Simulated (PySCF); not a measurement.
# B2PLYP/STO-6G run of N2 (SMILES N#N)

What is the energy change on altering one bond length of N2 at B2PLYP/STO-6G? Input form: a Python script.

The calculation is run with PySCF 2.14.0.

### 1 Starting point

The species is N2 (2 atoms), meant as a singlet with charge 0. As SMILES, `N#N`. The coordinates come from a PBE0-D4/def2-TZVP relaxation.

Bond lengths: N1–N2 1.090 Å.

### 2 The energy at B2PLYP/STO-6G

job.py reads:

```python
# N#N
from pyscf import gto, dft, mp

mol = gto.Mole()
mol.atom = '''
N    0.465500  -0.150300   0.239800
N   -0.465500   0.150300  -0.239800
'''
mol.basis = 'sto-6g'
mol.verbose = 3
mol.max_memory = 1860
mol.build()

myscf = dft.RKS(mol, xc='0.53*HF + 0.47*B88, 0.73*LYP')
myscf.grids.level = 5
myscf.conv_tol = 1e-10
myscf.kernel()
if not myscf.converged:
    myscf = myscf.newton().run(myscf.mo_coeff, myscf.mo_occ)

pt = mp.MP2(myscf, frozen=2).run()
etot = myscf.e_tot + 0.27 * pt.e_corr
print('PT2 part  %.8f' % (0.27 * pt.e_corr))
print(f'total energy: {etot:.8f} hartree')
```

Run with:

```console
$ OMP_NUM_THREADS=1 python job.py
```

What it wrote:

```text
converged SCF energy = -108.910266203449
E(RMP2) = -109.110292847046  E_corr = -0.200026643596745
E(SCS-RMP2) = -109.105354465811  E_corr = -0.19508826236207
PT2 part  -0.05400719
total energy: -108.96427340 hartree
```

It took 1.2 s on 1 thread of Intel Xeon 6975P-C (Granite Rapids), shared host; peak memory 0.15 GiB.

### 3 The distorted shape at the same level

geometry.xyz reads:

```xyz
2
N2
N      1.582676    -0.511012     0.815307
N     -0.465500     0.150300    -0.239800
```

input.py reads:

```python
from pyscf import gto, dft, mp

mol = gto.M(
    atom='geometry.xyz',
    verbose=3,
    basis='sto-6g',
    max_memory=1860,
    spin=0,
)

myscf = dft.RKS(mol, xc='0.53*HF + 0.47*B88, 0.73*LYP')
myscf.conv_tol = 1e-10
myscf.grids.level = 5
myscf.kernel()
if not myscf.converged:
    myscf = myscf.newton().run(myscf.mo_coeff, myscf.mo_occ)

pt = mp.MP2(myscf, frozen=2).run()
energy = myscf.e_tot + 0.27 * pt.e_corr
print('PT2 part  %.8f' % (0.27 * pt.e_corr))
print(f'total energy: {energy:.8f} hartree')
```

Run with:

```console
$ OMP_NUM_THREADS=1 python input.py
```

What it wrote:

```text
converged SCF energy = -108.279096103939
E(RMP2) = -110.804479864419  E_corr = -2.52538376047967
E(SCS-RMP2) = -110.60844459094  E_corr = -2.32934848700093
PT2 part  -0.68185362
total energy: -108.96094972 hartree
```

It took 1.1 s on 1 thread of Intel Xeon 6975P-C (Granite Rapids), shared host; peak memory 0.15 GiB.

### 4 What came out

Level: B2PLYP/STO-6G, 2 core orbitals frozen.

| quantity | value |
| --- | --- |
| first shape: total energy | -108.96427 Eh |
| first shape: dipole moment (SCF part) | 0.00 D |
| first shape: HOMO energy (SCF part's orbitals) | -11.82 eV |
| first shape: LUMO energy (SCF part's orbitals) | 3.74 eV |
| first shape: HOMO–LUMO gap (SCF part's orbitals) | 15.56 eV |
| distorted shape: total energy | -108.96095 Eh |
| distorted shape: dipole moment (SCF part) | 0.00 D |
| distorted shape: HOMO energy (SCF part's orbitals) | -4.66 eV |
| distorted shape: LUMO energy (SCF part's orbitals) | -1.00 eV |
| distorted shape: HOMO–LUMO gap (SCF part's orbitals) | 3.66 eV |
| energy change with the N1–N2 bond stretched from 1.090 to 2.397 Å | 0.090 eV |

**Reading.** One bond (distorted shape) is far stretched, which a spin-restricted single reference describes badly; perturbation theory on it can break down and give far too much correlation. With the N1–N2 bond stretched from 1.090 to 2.397 Å the energy rises by 0.09 eV (2.1 kcal/mol). The first shape isn't relaxed at this level, so the change isn't measured from a minimum. A restricted reference can't describe the breaking bond well at this length. The minimal basis adds a large error of its own.
